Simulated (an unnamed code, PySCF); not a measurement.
System: C2H3S (charge 0, doublet). SMILES: [CH]1CS1
Structure (B3LYP-D3(BJ)/def2-TZVP (unnamed code) minimum search):
```
C
H 1 1.0842
H 1 1.0866 2 114.91
C 1 1.4523 2 119.01 3 -154.95
H 4 1.0800 1 131.27 2 133.83
S 4 1.7250 5 127.44 1 -97.29
```
Charge 0, spin multiplicity 2.

Wanted: enthalpy of formation at 298 K, in kcal/mol. Terms: frozen cores in correlated levels; UHF or UKS for open shells; spin-orbit terms left out; six Cartesian d functions in 6-31G* and its kin unless marked 5d; non-relativistic; no dispersion term unless named. CBS(X,Y): correlation extrapolated as X^-3; Hartree-Fock from the larger set. The bracket is a focal-point correction in the basis named. First-principles rows: single points at B3LYP-D3(BJ) geometries (unnamed code), with unscaled harmonic terms from B3LYP/6-31G* (unnamed code) at its own minima, enthalpies of formation by atomisation with measured atoms.

```json
[
 {"species": "[CH]1CS1", "coefficient": "+1", "E at B3LYP/6-31G* (unnamed code), Eh": "-476.11188", "E at M06-2X/def2-TZVPD (PySCF), Eh": "-476.10104", "H(298 K) - E, kcal/mol": "28.92"},
 {"species": "C atom", "coefficient": "-2", "E at B3LYP/6-31G* (unnamed code), Eh": "-37.84628", "E at M06-2X/def2-TZVPD (PySCF), Eh": "-37.84258", "H(298 K) - E, kcal/mol": "-"},
 {"species": "H atom", "coefficient": "-3", "E at B3LYP/6-31G* (unnamed code), Eh": "-0.50027", "E at M06-2X/def2-TZVPD (PySCF), Eh": "-0.49815", "H(298 K) - E, kcal/mol": "-"},
 {"species": "S atom", "coefficient": "-1", "E at B3LYP/6-31G* (unnamed code), Eh": "-398.10499", "E at M06-2X/def2-TZVPD (PySCF), Eh": "-398.09479", "H(298 K) - E, kcal/mol": "-"}
]
```

The atoms take no thermal term, since their enthalpies of formation at 0 K are used: the result is the sum of coefficient times E, plus the molecule's thermal term, plus number times (enthalpy of formation minus H(298) - H(0)) over the atoms. Measured values of the atoms (G2/97 table in ASE), kcal/mol:

| atom | number | enthalpy of formation of the gas at 0 K | H(298) - H(0) of the element's standard state |
|---|---|---|---|
| C | 2 | 169.98 | 0.25 |
| H | 3 | 51.63 | 1.01 |
| S | 1 | 65.66 | 1.05 |

Coupled cluster (unnamed code) is a level with limits of its own, used here on species with T1 under 0.025 (0.045 for open shells) and stable references: RI-MP2/CBS(cc-pV(T+d)Z,cc-pV(Q+d)Z)+[CCSD(T)-MP2]/cc-pV(T+d)Z. Value to compare with, RI-MP2/CBS(cc-pV(T+d)Z,cc-pV(Q+d)Z)+[CCSD(T)-MP2]/cc-pV(T+d)Z (unnamed code): 69.2 kcal/mol. 1 Eh = 627.5095 kcal/mol.

Q: Compute it at each level from the table, and compare with RI-MP2/CBS(cc-pV(T+d)Z,cc-pV(Q+d)Z)+[CCSD(T)-MP2]/cc-pV(T+d)Z (unnamed code).

A: 
- B3LYP/6-31G*: the sum of coefficient times E is -0.81352 Eh, or -510.49 kcal/mol; the thermal terms add 28.92; the atoms' measured terms add 555.93. Result: 74.4 kcal/mol. Its difference against RI-MP2/CBS(cc-pV(T+d)Z,cc-pV(Q+d)Z)+[CCSD(T)-MP2]/cc-pV(T+d)Z (unnamed code) is 5.2 kcal/mol.
- M06-2X/def2-TZVPD: the sum of coefficient times E is -0.82664 Eh, or -518.72 kcal/mol; the thermal terms add 28.92; the atoms' measured terms add 555.93. Result: 66.1 kcal/mol. Its difference against RI-MP2/CBS(cc-pV(T+d)Z,cc-pV(Q+d)Z)+[CCSD(T)-MP2]/cc-pV(T+d)Z (unnamed code) is -3.1 kcal/mol.
